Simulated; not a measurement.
Rock-salt TiN was calculated with r²SCAN (PAW).

Settings: plane-wave cutoff 600 eV, 26×26×26 k mesh, Fermi–Dirac smearing 0.07 eV (set by the program), no spin polarisation, scalar-relativistic PAW data made under PBE.

Computed at the level's own relaxed cell.

Hill averages of the elastic tensor: K = 295.4 GPa, G = 202.8 GPa. Volume 9.478 Å³/atom, mean atomic mass 30.937 u.

### Question
Work out the density, the sound velocities of a polycrystal and the elastic Debye temperature, and Pugh's ratio at this level.

### Answer
ρ = 1.66054 × 30.937/9.478 = 5.420 g/cm³. v_l = √[(K + 4G/3)/ρ] = 10.217 km/s and v_t = √(G/ρ) = 6.117 km/s. The mean follows from 3/v_m³ = 1/v_l³ + 2/v_t³: v_m = 6.768 km/s. Θ_D = (ħ/k_B) v_m (6π²/V)^(1/3) = 76.38 K Å s/km × 6.768 × 1.8418 Å⁻¹ = 952 K, counting all atoms of the cell. K/G = 1.46, to be set beside Pugh's rough bound of 1.75 between brittle and ductile metals.
